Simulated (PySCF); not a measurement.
**C2H5S2 (SMILES [CH2]SSC): UPBE0/6-31G(d,p) (spherical functions, max memory mb 1860)**

What is the vertical doublet–quartet gap of C2H5S2 at UPBE0/6-31G** (spherical functions, max memory mb 1860)? 

The calculation is run with PySCF 2.14.0.

## Step 1: The system as given

C2H5S2: 9 atoms, total charge 0, spin state doublet. SMILES: `[CH2]SSC`. The shape is that of a PBE0-D4/def2-TZVP optimisation. This is one conformer, not always the lowest.

Bond lengths: C1–S2 1.701 Å, S2–S3 2.040 Å, S3–C4 1.805 Å, C1–H5 1.082 Å, C1–H6 1.081 Å, C4–H7 1.089 Å, C4–H8 1.089 Å, C4–H9 1.092 Å. Some angles: C1–S2–S3 104.2°, S2–S3–C4 102.3°, S2–C1–H5 116.9°, S2–C1–H6 120.8°, S3–C4–H7 110.6°, S3–C4–H8 110.8°, S3–C4–H9 106.0°, H5–C1–H6 121.5°, H7–C4–H8 110.6°, H7–C4–H9 109.3°.

## Step 2: A single-point energy at UPBE0/6-31G(d,p) (spherical functions, max memory mb 1860)

job.py

```python
from pyscf import gto, dft

system = gto.M(
    atom=[
    ('C', (-0.266100, 1.444300, -1.324500)),
    ('S', (1.223300, 0.811500, -0.799100)),
    ('S', (0.892400, 0.305900, 1.149500)),
    ('C', (0.031800, -1.272800, 0.996500)),
    ('H', (-0.409300, 1.537400, -2.393000)),
    ('H', (-0.958400, 1.885900, -0.621300)),
    ('H', (-0.902000, -1.148400, 0.449500)),
    ('H', (0.664800, -2.013300, 0.509100)),
    ('H', (-0.188000, -1.596900, 2.016200)),
],
    verbose=3,
    spin=1,
    max_memory=1860,
    basis='6-31g**',
)

myscf = dft.UKS(system, xc='pbe0')
myscf.grids.level = 4
myscf.conv_tol = 1e-10
myscf.kernel()
if not myscf.converged:
    myscf = myscf.newton().run(myscf.mo_coeff, myscf.mo_occ)

energy = myscf.e_tot
print('E(%s) = %.9f' % ('PBE0', energy))
```

The run is started by

```sh
$ OMP_NUM_THREADS=1 python job.py
```

Standard output:

```text
WARN: HOMO -0.165953808576382 >= LUMO -0.165953808576383

converged SCF energy = -875.133567684688  <S^2> = 0.75594704  2S+1 = 2.0059382
E(PBE0) = -875.133567685
```

Run time: 28 s. Hardware: 1 thread of Arm Neoverse V2, shared host; peak memory 0.47 GiB.

## Step 3: The quartet at the same level

input.xyz

```xyz
9

C     -0.266100     1.444300    -1.324500
S      1.223300     0.811500    -0.799100
S      0.892400     0.305900     1.149500
C      0.031800    -1.272800     0.996500
H     -0.409300     1.537400    -2.393000
H     -0.958400     1.885900    -0.621300
H     -0.902000    -1.148400     0.449500
H      0.664800    -2.013300     0.509100
H     -0.188000    -1.596900     2.016200
```

calc.py

```python
from pyscf import gto, dft

mol = gto.Mole()
mol.atom = 'input.xyz'
mol.charge = 0
mol.spin = 3
mol.basis = '6-31g**'
mol.max_memory = 1860
mol.verbose = 4
mol.build()

myscf = dft.UKS(mol, xc='pbe0')
myscf.grids.level = 4
myscf.conv_tol = 1e-10
myscf.kernel()
if not myscf.converged:
    myscf = myscf.newton().run(myscf.mo_coeff, myscf.mo_occ)

e_final = myscf.e_tot
print('Final energy', e_final)
```

The run is started by

```sh
$ OMP_NUM_THREADS=1 python calc.py
```

Standard output:

```text
PySCF version 2.14.0

[... 57 lines left out ...]
[... the frontier-level lines of each cycle are left out ...]
[... 5 lines left out ...]
[... 5 lines left out ...]
[... 5 lines left out ...]
[... 5 lines left out ...]
[... 5 lines left out ...]
[... 5 lines left out ...]
[... 5 lines left out ...]
[... 5 lines left out ...]
[... 5 lines left out ...]
[... 5 lines left out ...]
[... 5 lines left out ...]

cycle= 12 E= -874.978674923585  delta_E= -6.94e-08  |g|= 5.46e-05  |ddm|= 0.00136


cycle= 13 E= -874.978674937556  delta_E= -1.4e-08  |g|= 1.9e-05  |ddm|= 0.000902


cycle= 14 E= -874.978674937714  delta_E= -1.57e-10  |g|= 1.07e-05  |ddm|= 0.000175


cycle= 15 E= -874.978674938064  delta_E= -3.5e-10  |g|= 4.85e-06  |ddm|= 0.000115


cycle= 16 E= -874.978674938093  delta_E= -2.89e-11  |g|= 1.72e-06  |ddm|= 1.96e-05


Extra cycle  E= -874.978674938097  delta_E= -4.32e-12  |g|= 1.91e-06  |ddm|= 1.06e-05
converged SCF energy = -874.978674938097  <S^2> = 3.7603378  2S+1 = 4.0051656
Final energy -874.9786749380969
```

It took 33 s on 1 thread of Arm Neoverse V2, shared host; peak memory 0.47 GiB.

## Step 4: Results

Level: UPBE0/6-31G** (spherical functions, max memory mb 1860).

| quantity | value |
| --- | --- |
| doublet: total energy | -875.13357 Eh |
| doublet: dipole moment | 1.91 D |
| doublet: HOMO energy (highest over α and β) | -5.33 eV |
| doublet: LUMO energy (lowest over α and β) | -1.32 eV |
| doublet: ⟨S²⟩ | 0.756 |
| quartet: total energy | -874.97867 Eh |
| quartet: dipole moment | 2.88 D |
| quartet: HOMO energy (highest over α and β) | -2.79 eV |
| quartet: ⟨S²⟩ | 3.760 |
| vertical energy of the quartet above the doublet | 4.215 eV |

At this shape the quartet lies 4.21 eV (407 kJ/mol) above the doublet. Mulliken charges (doublet) run from -0.56 on C4 to +0.18 on H8.
